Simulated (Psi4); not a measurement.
# SVWN5/def2-TZVP run of CH3NO (formamide), part 2 of 2

Psi4 1.11. Earlier steps stand in the parts before.

## Step 3: The distorted shape: energy and gradient at SVWN5/def2-TZVP

job.py reads:

```python
import psi4

psi4.set_memory(1600000000)
psi4.set_num_threads(1)
psi4.core.set_output_file('ch3no.out', False)

m = psi4.geometry("""
N      1.95712888     0.33613881    -0.17913281
C      1.44695951     2.51436943     1.05053088
O     -0.61972056     3.15884162     1.76265527
H     -1.16070758    -2.32774574    -1.00442723
H      3.72031894    -0.09570140    -0.72617073
H      3.15931594     3.67930999     1.34738795
units bohr
symmetry c1
""")

options = {'basis': 'def2-TZVP', 'puream': True, 'e_convergence': 1e-09, 'd_convergence': 1e-08, 'scf_type': 'pk', 'dft_radial_points': 99, 'dft_spherical_points': 590}
psi4.set_options(options)

e, wfn = psi4.gradient("scf", dft_functional={"name": "SVWN5", "x_functionals": {"LDA_X": {}}, "c_functionals": {"LDA_C_VWN": {}}}, return_wfn=True)
print('gradient / Eh bohr^-1')
print(e.np.round(6))
print(f'energy = {wfn.energy():.10f} Eh')
```

The run is started by

```console
$ python job.py
```

ch3no.out:

```text
gradient() will perform analytic gradient computation.

   => Loading Basis Set <=

    Name: DEF2-TZVP
    Role: ORBITAL
    Keyword: BASIS

         ---------------------------------------------------------
                                   SCF
                              RKS Reference
                        1 Threads,   1525 MiB Core
         ---------------------------------------------------------

  ==> Geometry <==

    Molecular point group: c1
    Full point group: C1

    Geometry (in Bohr), charge = 0, multiplicity = 1:

       Center              X                  Y                   Z               Mass
    ------------   -----------------  -----------------  -----------------  -----------------
         N            1.054878443184    -1.588954126911    -1.021070617860    14.003074004430
         C            0.544709073184     0.589276493089     0.208593072140    12.000000000000
         O           -1.521970996816     1.233748683089     0.920717462140    15.994914619570
         H           -2.062958016816    -4.252838676911    -1.846365037860     1.007825032230
         H            2.818068503184    -2.020794336911    -1.568108537860     1.007825032230
         H            2.257065503184     1.754217053089     0.505450142140     1.007825032230

  Running in c1 symmetry.

  Rotational constants: A =      1.53466  B =      0.37967  C =      0.30437 [cm^-1]
  Rotational constants: A =  46008.00165  B =  11382.15903  C =   9124.74185 [MHz]
  Nuclear repulsion =   68.452132591536795

  Charge       = 0
  Multiplicity = 1
  Electrons    = 24
  Nalpha       = 12
  Nbeta        = 12

  ==> Algorithm <==

  SCF Algorithm Type is PK.
  DIIS enabled.
  MOM disabled.
  Fractional occupation disabled.
  Guess Type is SAD.
  Energy threshold   = 1.00e-09
  Density threshold  = 1.00e-08
  Integral threshold = 1.00e-12

  ==> Primary Basis <==

  Basis Set: DEF2-TZVP
    Blend: DEF2-TZVP
    Number of shells: 45
    Number of basis functions: 111
    Number of Cartesian functions: 126
    Spherical Harmonics?: true
    Max angular momentum: 3

  ==> DFT Potential <==

   => LibXC <=

    Version 7.1.2

   => Composite Functional: SVWN5 <=

    Slater exchange
    Vosko, Wilk & Nusair (VWN5)

    Deriv               =              1
    GGA                 =          FALSE
    Meta                =          FALSE

    Exchange Hybrid     =          FALSE
    MP2 Hybrid          =          FALSE

   => Exchange Functionals <=

    1.0000         XC_LDA_X

   => Correlation Functionals <=

    1.0000     XC_LDA_C_VWN

   => LibXC Density Thresholds  <==

    XC_LDA_C_VWN:  1.00E-15
    XC_LDA_X:  1.00E-15

   => Molecular Quadrature <=

    Radial Scheme          =       TREUTLER
    Pruning Scheme         =           NONE
    Nuclear Scheme         =       TREUTLER

    Blocking Scheme        =         OCTREE
    BS radius alpha        =              1
    Pruning alpha          =              1
    Radial Points          =             99
    Spherical Points       =            590
    Total Points           =         336911
    Total Blocks           =           2467
    Max Points             =            256
    Max Functions          =            109
    Weights Tolerance      =       1.00E-15

  ==> Integral Setup <==

  Using in-core PK algorithm.
   Calculation information:
      Number of atoms:                   6
      Number of AO shells:              45
      Number of primitives:             78
      Number of atomic orbitals:       126
      Number of basis functions:       111

      Integral cutoff                 1.00e-12
      Number of threads:                 1

  Performing in-core PK
  Using 38644872 doubles for integral storage.
  We computed 507215 shell quartets total.
  Whereas there are 536130 unique shell quartets.

  ==> DiskJK: Disk-Based J/K Matrices <==

    J tasked:                  Yes
    K tasked:                   No
    wK tasked:                  No
    Memory [MiB]:             1029
    Schwarz Cutoff:          1E-12

  Cached 50.0% of DFT collocation blocks in 0.112 [GiB].

  Minimum eigenvalue in the overlap matrix is 9.4655376280E-04.
  Reciprocal condition number of the overlap matrix is 1.4624167506E-04.
    Using symmetric orthogonalization.

  ==> Pre-Iterations <==

  SCF Guess: Superposition of Atomic Densities via on-the-fly atomic UHF (no occupation information).

   -------------------------
    Irrep   Nso     Nmo
   -------------------------
     A        111     111
   -------------------------
    Total     111     111
   -------------------------

  ==> Iterations <==

                        Total Energy        Delta E     RMS |[F,P]|

   @RKS iter SAD:  -168.01419537872187   -1.68014e+02   0.00000e+00
   @RKS iter   1:  -167.80393813985998    2.10257e-01   9.70007e-03 ADIIS/DIIS
   @RKS iter   2:  -165.15337039104324    2.65057e+00   2.07536e-02 ADIIS/DIIS
   @RKS iter   3:  -168.19750918444490   -3.04414e+00   6.39814e-03 ADIIS/DIIS
   @RKS iter   4:  -167.66741222709334    5.30097e-01   1.14227e-02 ADIIS/DIIS
   @RKS iter   5:  -168.32406565494202   -6.56653e-01   2.70740e-03 ADIIS/DIIS
   @RKS iter   6:  -167.99114909935841    3.32917e-01   6.46338e-03 ADIIS/DIIS
   @RKS iter   7:  -168.33449768105410   -3.43349e-01   3.04165e-03 ADIIS/DIIS
   @RKS iter   8:  -168.33632019862191   -1.82252e-03   3.27354e-03 ADIIS/DIIS
   @RKS iter   9:  -168.32605461314131    1.02656e-02   3.41275e-03 ADIIS/DIIS
   @RKS iter  10:  -168.36037975698201   -3.43251e-02   2.83890e-03 ADIIS/DIIS
   @RKS iter  11:  -168.44079837355440   -8.04186e-02   7.17455e-04 ADIIS/DIIS
   @RKS iter  12:  -168.44481425903007   -4.01589e-03   2.40757e-04 ADIIS/DIIS
   @RKS iter  13:  -168.44523404508689   -4.19786e-04   1.07430e-04 ADIIS/DIIS
   @RKS iter  14:  -168.44527452219697   -4.04771e-05   6.69704e-05 DIIS
   @RKS iter  15:  -168.44533455788394   -6.00357e-05   5.44369e-06 DIIS
   @RKS iter  16:  -168.44533480489258   -2.47009e-07   7.63535e-07 DIIS
   @RKS iter  17:  -168.44533481159681   -6.70423e-09   4.84611e-08 DIIS
   @RKS iter  18:  -168.44533481159903   -2.21689e-12   3.29820e-08 DIIS
   @RKS iter  19:  -168.44533481160963   -1.06013e-11   6.15928e-09 DIIS
  Energy and wave function converged.

  ==> Post-Iterations <==

   Electrons on quadrature grid:
      Ntotal   =   24.0000003936 ; deviation = 3.936e-07

    Orbital Energies [Eh]
    ---------------------

    Doubly Occupied:

       1A    -18.603510     2A    -13.901075     3A     -9.886828
       4A     -0.965743     5A     -0.806639     6A     -0.544739
       7A     -0.496092     8A     -0.396482     9A     -0.379991
      10A     -0.309065    11A     -0.245803    12A     -0.242300

    Virtual:

      13A     -0.203579    14A     -0.030212    15A      0.017036
      16A      0.065419    17A      0.112644    18A      0.160518
      19A      0.184560    20A      0.228660    21A      0.258708
      22A      0.281653    23A      0.324678    24A      0.342354
      25A      0.366345    26A      0.380840    27A      0.437289
      28A      0.461968    29A      0.478933    30A      0.494545
      31A      0.557441    32A      0.607570    33A      0.614648
      34A      0.718402    35A      0.750243    36A      0.843828
      37A      0.919867    38A      0.983930    39A      1.000198
      40A      1.217501    41A      1.257430    42A      1.261133
      43A      1.305748    44A      1.325421    45A      1.338932
      46A      1.348785    47A      1.443148    48A      1.486230
      49A      1.534730    50A      1.560578    51A      1.583751
      52A      1.689542    53A      1.741886    54A      1.828466
      55A      1.834912    56A      1.925292    57A      1.981992
      58A      2.022831    59A      2.088060    60A      2.117157
      61A      2.162155    62A      2.181777    63A      2.258323
      64A      2.364895    65A      2.493903    66A      2.542410
      67A      2.621854    68A      2.707836    69A      2.744502
      70A      2.822580    71A      2.853784    72A      2.931216
      73A      2.957137    74A      3.010920    75A      3.078222
      76A      3.103253    77A      3.191697    78A      3.334129
      79A      3.387373    80A      3.504343    81A      3.555996
      82A      3.583115    83A      3.958613    84A      3.966822
      85A      4.021055    86A      4.286082    87A      4.302939
      88A      4.438132    89A      4.546463    90A      4.635384
      91A      4.837522    92A      4.887638    93A      4.917116
      94A      4.986654    95A      5.062286    96A      5.112736
      97A      5.130454    98A      5.476714    99A      5.526340
     100A      5.666419   101A      5.973314   102A      6.208389
     103A      6.219731   104A      6.298409   105A      6.420875
     106A      6.649766   107A      6.783181   108A      6.913012
     109A     22.820586   110A     31.621814   111A     43.488805

    Final Occupation by Irrep:
              A
    DOCC [    12 ]
    NA   [    12 ]
    NB   [    12 ]

  @RKS Final Energy:  -168.44533481160963

   => Energetics <=

    Nuclear Repulsion Energy =             68.4521325915367953
    One-Electron Energy =                -366.2941282948314665
    Two-Electron Energy =                 149.8104691550502139
    DFT Exchange-Correlation Energy =     -20.4138082633651514
    Empirical Dispersion Energy =           0.0000000000000000
    VV10 Nonlocal Energy =                  0.0000000000000000
    Total Energy =                       -168.4453348116096265

Computation Completed

Properties will be evaluated at   0.000000,   0.000000,   0.000000 [a0]

Properties computed using the SCF density matrix

 Multipole Moments:

 ------------------------------------------------------------------------------------
     Multipole            Electronic (a.u.)      Nuclear  (a.u.)        Total (a.u.)
 ------------------------------------------------------------------------------------

 L = 1.  Multiply by 2.5417464519 to convert [e a0] to [Debye]
 Dipole X            :         -0.5339968            1.4888116            0.9548148
 Dipole Y            :          1.6730003           -2.2364464           -0.5634462
 Dipole Z            :          0.9708917           -1.4392196           -0.4683280
 Magnitude           :                                                    1.2035256

 ------------------------------------------------------------------------------------

	total time  =         21 seconds =       0.35 minutes

         ------------------------------------------------------------
                                   SCF GRAD
         ------------------------------------------------------------

  ==> Geometry <==

    Molecular point group: c1
    Full point group: C1

    Geometry (in Bohr), charge = 0, multiplicity = 1:

       Center              X                  Y                   Z               Mass
    ------------   -----------------  -----------------  -----------------  -----------------
         N            1.054878443184    -1.588954126911    -1.021070617860    14.003074004430
         C            0.544709073184     0.589276493089     0.208593072140    12.000000000000
         O           -1.521970996816     1.233748683089     0.920717462140    15.994914619570
         H           -2.062958016816    -4.252838676911    -1.846365037860     1.007825032230
         H            2.818068503184    -2.020794336911    -1.568108537860     1.007825032230
         H            2.257065503184     1.754217053089     0.505450142140     1.007825032230

  Nuclear repulsion =   68.452132591536795

  ==> Basis Set <==

  Basis Set: DEF2-TZVP
    Blend: DEF2-TZVP
    Number of shells: 45
    Number of basis functions: 111
    Number of Cartesian functions: 126
    Spherical Harmonics?: true
    Max angular momentum: 3

  ==> DirectJKGrad: Integral-Direct SCF Gradients <==

    Gradient:                    1
    J tasked:                  Yes
    K tasked:                   No
    wK tasked:                  No
    Integrals threads:           1
    Schwarz Cutoff:          1E-12

  ==> DFT Potential <==

   => LibXC <=

    Version 7.1.2

   => Composite Functional: SVWN5 <=

    Slater exchange
    Vosko, Wilk & Nusair (VWN5)

    Deriv               =              1
    GGA                 =          FALSE
    Meta                =          FALSE

    Exchange Hybrid     =          FALSE
    MP2 Hybrid          =          FALSE

   => Exchange Functionals <=

    1.0000         XC_LDA_X

   => Correlation Functionals <=

    1.0000     XC_LDA_C_VWN

   => LibXC Density Thresholds  <==

    XC_LDA_C_VWN:  1.00E-15
    XC_LDA_X:  1.00E-15

   => Molecular Quadrature <=

    Radial Scheme          =       TREUTLER
    Pruning Scheme         =           NONE
    Nuclear Scheme         =       TREUTLER

    Blocking Scheme        =         OCTREE
    BS radius alpha        =              1
    Pruning alpha          =              1
    Radial Points          =             99
    Spherical Points       =            590
    Total Points           =         336911
    Total Blocks           =           2467
    Max Points             =            256
    Max Functions          =            109
    Weights Tolerance      =       1.00E-15

  -Total Gradient:
     Atom            X                  Y                   Z
    ------   -----------------  -----------------  -----------------
       1        0.032270729578    -0.001687348108    -0.006751940666
       2        0.024968998589     0.053456656936     0.023379780887
       3        0.005323632139    -0.020538441321    -0.011692573804
       4       -0.036079811550    -0.034465077542    -0.011447619537
       5       -0.016847772090     0.006357555647     0.006395471558
       6       -0.009647911161    -0.003117206435     0.000122298792

	total time  =          8 seconds =       0.13 minutes
```

On the terminal:

```text
gradient / Eh bohr^-1
[[ 0.032271 -0.001687 -0.006752]
 [ 0.024969  0.053457  0.02338 ]
 [ 0.005324 -0.020538 -0.011693]
 [-0.03608  -0.034465 -0.011448]
 [-0.016848  0.006358  0.006395]
 [-0.009648 -0.003117  0.000122]]
energy = -168.4453348116 Eh
```

Wall time 31 s (1 thread of Intel Xeon at 2.70GHz, shared host); peak memory 0.64 GiB.

## Step 4: What came out

This closing draws on all 2 parts.

At SVWN5/def2-TZVP:

```
                                                         quantity          value
                                        first shape: total energy  -168.62727 Eh
                                       first shape: dipole moment         3.93 D
                                         first shape: HOMO energy       -6.09 eV
                                         first shape: LUMO energy       -0.81 eV
                                       first shape: HOMO–LUMO gap        5.29 eV
                                    distorted shape: total energy  -168.44533 Eh
                                   distorted shape: dipole moment         3.06 D
                                     distorted shape: HOMO energy       -6.59 eV
                                     distorted shape: LUMO energy       -5.54 eV
                                   distorted shape: HOMO–LUMO gap        1.05 eV
                        distorted shape: largest force on an atom     3.263 eV/Å
energy change with the N1–H4 bond stretched from 1.006 to 2.214 Å       4.951 eV
```

**Reading.** One bond (distorted shape) is far stretched, which a spin-restricted single reference describes badly; a broken-symmetry solution may lie lower. With the N1–H4 bond stretched from 1.006 to 2.214 Å the energy rises by 4.95 eV (114 kcal/mol). The first shape isn't relaxed at this level, so the change isn't measured from a minimum. A restricted reference can't describe the breaking bond well at this length. Mulliken charges (first shape) run from -0.36 on N1 to +0.25 on H5; they depend strongly on the basis.
